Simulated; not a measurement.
A nudged elastic band was laid between two geometries of AlH3O + CH4 (10 atoms, charge 0, multiplicity 1).

Method: RKS B3LYP-D4/def2-SVP.

| Item | Value |
| --- | --- |
| movable images | 5 |
| climbing image | yes |
| spring | 5.0 eV/Å² |
| optimiser | quadratic models (default) |
| start path | through a guess of the saddle point |
| force threshold | 0.05 eV/Å |
| iteration limit | 60 |
| end points | relaxed |

Image 0:

```xyz
10
Properties=species:S:1:pos:R:3
Al -0.719 0.810 -1.081
O 0.864 1.398 -1.370
H -1.271 -0.426 -1.905
H -1.575 1.655 -0.064
H 0.898 -0.243 0.675
C 0.240 -0.886 1.279
H 1.498 1.019 -1.986
H 0.766 -1.827 1.494
H -0.010 -0.369 2.216
H -0.691 -1.131 0.742
```

Image 6:

```xyz
10
Properties=species:S:1:pos:R:3
Al -0.784 0.288 -0.459
O 1.068 1.083 -0.848
H -0.938 -0.393 -1.904
H -1.658 1.586 -0.150
H 1.738 0.879 -0.178
C -0.276 -0.872 1.065
H 1.422 0.797 -1.704
H 0.459 -1.654 0.800
H 0.132 -0.307 1.925
H -1.163 -1.405 1.453
```

(1) Which bonds break or form, and what moves?

(2) What energy profile does the band end with?

(3) What is the geometry of the highest image?

(4) What are the harmonic wavenumbers there?

Results:

(1) Bonds broken: H5–C6. Bonds formed: Al1–C6, O2–H5. AlH3O + CH4 becomes CH7AlO.

(2) The forces met the threshold. The highest image is number 3 of 0 to 6, 1.42 eV above the first end and 0.72 eV above the last; the last end lies 0.70 eV above the first. A vibrational analysis at the climbing image gives one clearly imaginary mode, 1299i cm⁻¹: a first-order saddle point. The orbitals stay closed-shell, which can raise the energy where a bond breaks towards radicals; this wasn't checked here.

```
image  path coordinate (Å)  energy (eV)  H5–C6 (Å)  Al1–C6 (Å)  O2–H5 (Å)
    0                 0.00         0.00       1.10        3.06       2.62
    1                 0.59         0.04       1.10        2.81       2.25
    2                 1.18         0.42       1.13        2.45       1.78
    3                 1.77         1.42       1.48        2.14       1.20
    4                 2.36         0.94       2.02        2.01       0.99
    5                 2.95         0.73       2.59        1.99       0.97
    6                 3.55         0.70       2.94        1.98       0.97
```

(3) 
```xyz
10
Properties=species:S:1:pos:R:3
Al -0.777 0.495 -0.620
O 1.036 1.018 -0.788
H -1.221 -0.429 -1.831
H -1.698 1.612 0.014
H 0.888 0.168 0.048
C 0.080 -0.686 0.949
H 1.589 0.752 -1.537
H 0.849 -1.478 0.909
H 0.128 -0.197 1.934
H -0.874 -1.255 0.922
```

(4) 1299i, 75, 366, 379, 427, 472, 510, 580, 615, 688, 751, 783, 795, 1245, 1291, 1434, 1454, 1884, 1926, 1952, 2991, 3067, 3129, 3830 cm⁻¹.

Run time: 73 s on 2 threads of Intel(R) Xeon(R) Platinum 8375C CPU @ 2.90GHz (Ice Lake), with other jobs on the host, peak memory 0.18 GiB.
